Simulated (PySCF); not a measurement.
# One shape, several levels: singlet CH2O

Wanted: a comparison of 6 runs (PBE/STO-3G, SVWN5/STO-3G, wB97X-V/STO-3G, NEVPT2(2,2)/STO-3G, QCISD(T)/STO-3G, CCSD(T)/STO-3G) of singlet CH2O. The job is set up through a Python script.

The results are computed with PySCF 2.14.0.

13 further runs of the same task are left out: 3 that didn't finish, 10 set aside as unsound or not needed.

### 1 The structure to begin with

The species is CH2O (4 atoms), meant as a singlet with charge 0. SMILES of the parent species: `[CH2][O-]`. Geometry: relaxed at GFN2-xTB. That shape belongs to the parent species and isn't relaxed for this state.

Bond lengths: C1–O2 1.311 Å, C1–H3 1.124 Å, C1–H4 1.124 Å. Angles: O2–C1–H3 118.5°, O2–C1–H4 118.5°, H3–C1–H4 110.3°.

### 2 The energy at PBE/STO-3G (run 1)

Input file calc.py:

```python
from pyscf import gto, dft

mol = gto.Mole()
mol.atom = '''
C      0.036110    -0.032540    -0.180550
O      1.007360     0.694860     0.314680
H     -0.979250     0.436130    -0.296840
H     -0.064230    -1.098450     0.162710
'''
mol.basis = 'sto-3g'
mol.spin = 0
mol.max_memory = 1860
mol.verbose = 3
mol.build()

calc0 = dft.RKS(mol)
calc0.xc = 'pbe'
calc0.grids.level = 5
calc0.conv_tol = 1e-10
calc0.kernel()
if not calc0.converged:
    calc0 = calc0.newton().run(calc0.mo_coeff, calc0.mo_occ)

energy = calc0.e_tot
print('E(%s) = %.9f' % ('PBE', energy))
```

Run with:

```
$ OMP_NUM_THREADS=1 python calc.py
```

The log of the run:

```text
converged SCF energy = -112.81688467109
E(PBE) = -112.816884671
```

It took 2.7 s on 1 thread of Arm Neoverse N1, shared host; peak memory 0.17 GiB.

### 3 The energy at SVWN5/STO-3G (run 2)

Input file geometry.xyz:

```xyz
4

C      0.036110    -0.032540    -0.180550
O      1.007360     0.694860     0.314680
H     -0.979250     0.436130    -0.296840
H     -0.064230    -1.098450     0.162710
```

Input file run.py:

```python
from pyscf import gto, dft

mol = gto.M(
    atom='geometry.xyz',
    max_memory=1860,
    spin=0,
    basis='sto-3g',
    verbose=3,
    charge=0,
)

mf = dft.RKS(mol, xc='svwn')
mf.grids.level = 5
mf.conv_tol = 1e-10
mf.kernel()
if not mf.converged:
    mf = mf.newton().run(mf.mo_coeff, mf.mo_occ)

etot = mf.e_tot
print(f'total energy: {etot:.8f} hartree')
```

Run with:

```
$ OMP_NUM_THREADS=1 python run.py
```

The log of the run:

```text
converged SCF energy = -112.0182162487
total energy: -112.01821625 hartree
```

It took 2.2 s on 1 thread of Arm Neoverse N1, shared host; peak memory 0.13 GiB.

Runs 3 to 5 aren't shown in full; the table further down has their settings and results.

### 4 A single-point energy at CCSD(T)/STO-3G (run 6)

Input file input.py:

```python
from pyscf import gto, scf, cc

mol = gto.Mole()
mol.atom = '''
C      0.068238    -0.061492    -0.341190
O      1.903635     1.313095     0.594659
H     -1.850514     0.824166    -0.560946
H     -0.121377    -2.075770     0.307477
'''
mol.basis = 'sto-3g'
mol.max_memory = 1860
mol.verbose = 3
mol.unit = 'bohr'
mol.build()

mf = scf.RHF(mol)
mf.conv_tol = 1e-10
mf.kernel()
if not mf.converged:
    mf = mf.newton().run(mf.mo_coeff, mf.mo_occ)

mycc = cc.CCSD(mf, frozen=2)
mycc.kernel()
e_t = mycc.ccsd_t()
e_tot = mycc.e_tot + e_t
print('E(%s) = %.9f' % ('CCSD(T)', e_tot))
```

Run with:

```
$ OMP_NUM_THREADS=1 python input.py
```

The log of the run:

```text
converged SCF energy = -112.321334374617
E(CCSD) = -112.486356320226  E_corr = -0.1650219456089486
CCSD(T) correction = -0.00208080797370246
E(CCSD(T)) = -112.488437128
```

Wall time 1 s (1 thread of Arm Neoverse N1, shared host); peak memory 0.1 GiB.

### 5 The series

```
run               level  nlc grid  integration grid  energy (Eh)  dipole moment (D) of the reference  HOMO energy (eV)  LUMO energy (eV)  wall time
  1          PBE/STO-3G         –                 5  -112.816885                                1.23             -2.54             -0.34      2.7 s
  2        SVWN5/STO-3G         –                 5  -112.018216                                1.31             -2.36             -0.31      2.2 s
  3      wB97X-V/STO-3G         1                 5  -112.915101                                1.33             -7.08              3.68       17 s
  4  NEVPT2(2,2)/STO-3G         –                 –  -112.465442                                1.53             -9.73              6.20      1.2 s
  5     QCISD(T)/STO-3G         –                 –  -112.488819                                1.53             -9.73              6.20      1.2 s
  6      CCSD(T)/STO-3G         –                 –  -112.488437                                1.53             -9.73              6.20        1 s
```

### 6 Outcome

```
                                          quantity          value
                               run 6: total energy  -112.48844 Eh
       run 6: dipole moment (Hartree–Fock density)         1.53 D
        run 6: HOMO energy (Hartree–Fock orbitals)       -9.73 eV
        run 6: LUMO energy (Hartree–Fock orbitals)        6.20 eV
      run 6: HOMO–LUMO gap (Hartree–Fock orbitals)       15.93 eV
run 6: correlation energy (2 core orbitals frozen)     -167.1 mEh
                             run 6: (T) correction      -2.08 mEh
                              run 6: T1 diagnostic          0.012
```

In words: Over runs 1, 2, 3 the dipole moment (its size) runs from 1.23 D (PBE/STO-3G) to 1.33 D (wB97X-V/STO-3G). Over runs 1, 2, 3 the HOMO–LUMO gap runs from 2.06 eV (SVWN5/STO-3G) to 10.76 eV (wB97X-V/STO-3G). Totals of different functionals can't be ranked against each other. In runs 1, 2, 3, 4, 5, 6 the basis is minimal, so the values are rough. All runs together took 26 s, the longest 17 s.
